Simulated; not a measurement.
`C[Si]C` + `N=C(O)Cl` → `COC(=N)Cl` + `C[SiH]`  (substitution at a C–Si bond)

Computed with an electronic-structure code on PBE0-D4/def2-TZVP structures; ΔE is electronic, products minus reactants. CBS: MP2 limit from def2 TZ/QZ plus the TZ coupled-cluster correction, frozen cores. This one scheme is used for every species. DFT in def2-TZVPP. B3LYP here is the variant with VWN-RPA as its local correlation; programs differ in this. HSE06 is defined as in plane-wave codes. One conformer a species, not always the lowest.

`C[Si]C`:

Z-matrix (Å, degrees):
```
C
Si 1 1.896
H 1 1.091 2 113.7
H 1 1.102 2 105.3 3 116.9
H 1 1.095 2 114.0 3 -126.9
C 2 1.896 1 97.8 3 163.9
H 6 1.095 2 113.9 1 37.4
H 6 1.091 2 113.7 1 164.2
H 6 1.102 2 105.3 1 -78.8
```

`N=C(O)Cl`:

Z-matrix (Å, degrees):
```
C
O 1 1.330
Cl 1 1.737 2 109.8
N 1 1.250 2 123.7 3 -180.0
H 2 0.968 1 106.1 3 180.0
H 4 1.012 1 113.2 2 -179.9
```

`COC(=N)Cl`:

Z-matrix (Å, degrees):
```
C
O 1 1.418
H 1 1.094 2 111.0
H 1 1.087 2 105.8 3 -118.8
H 1 1.094 2 111.0 3 122.5
C 2 1.337 1 116.1 3 -61.2
Cl 6 1.725 2 108.7 1 180.0
N 6 1.252 2 131.2 1 -0.0
H 8 1.016 6 112.8 2 0.0
```

`C[SiH]`:

```xyz
6

C     0.100    0.014   -0.519
Si   -0.908   -0.688    0.920
H     0.004    1.107   -0.540
H    -0.185   -0.387   -1.493
H     1.167   -0.183   -0.350
H    -0.177    0.137    1.982
```

(1) Is it downhill or uphill in electronic energy at CCSD(T)/CBS, and by how much? (Best estimate.)

(2) What do these levels give: PBE-D4, r2SCAN0-D4, PBE-QIDH, B3LYP, HSE06, MP2/def2-SVP, CCSD/def2-SVP, CCSD(T)/def2-SVP, MP2/def2-TZVPP, HF/def2-QZVPP, MP2/def2-QZVPP, SCS-MP2/def2-QZVPP? (Estimate.)

(3) What do rigid-rotor, harmonic-oscillator terms from PBE0-D4/def2-TZVP frequencies (298.15 K, 1 bar) make of the CCSD(T)/CBS value? (An estimate is asked.)

Largest T1 diagnostic among the species: 0.013.

Answers

(1) The calculation gave: Uphill: ΔE = +106.3 kJ/mol.

(2) The program gave: PBE-D4 108.9, r2SCAN0-D4 110.3, PBE-QIDH 108.5, B3LYP 101.9, HSE06 108.8, MP2/def2-SVP 100.0, CCSD/def2-SVP 90.9, CCSD(T)/def2-SVP 90.8, MP2/def2-TZVPP 109.4, HF/def2-QZVPP 91.8, MP2/def2-QZVPP 112.0, SCS-MP2/def2-QZVPP 104.4 kJ/mol.

(3) The calculation gave: ΔZPE = -3.8 kJ/mol, ΔH = +102.3 kJ/mol, ΔS = -4 J/(mol·K), ΔG = +103.4 kJ/mol.

Leaving LDA and LC-ωPBE aside and taking each functional with its dispersion term where it has one, the values, not all of them listed here, spread over 10.5 kJ/mol, from CAM-B3LYP-D4 to r2SCAN-D4. At CCSD(T), def2-SVP lies −15.5 kJ/mol from the extrapolated value and def2-TZVPP −4.4 kJ/mol.

Wall-clock times of runs on species here (6 to 9 atoms): CCSD(T)/def2-SVP single point (4 runs), 0.5 to 8.5 s each; PBE0-D4/def2-TZVPP single point (4 runs), 0.9 to 6.5 s each; LC-wPBE/def2-TZVPP single point (2 runs), 1.8 to 5.5 s each; r2SCAN-D4/def2-TZVPP single point (4 runs), 1.6 to 9 s each; CCSD(T)/def2-TZVPP single point (4 runs), 4.3 s to 3.5 min each; CCSD(T)/def2-QZVPP single point, 3.9 min. They ran on 2 threads of Arm Neoverse V1 (where recorded). Some hosts were shared, so the times are rough. The program was a development build.
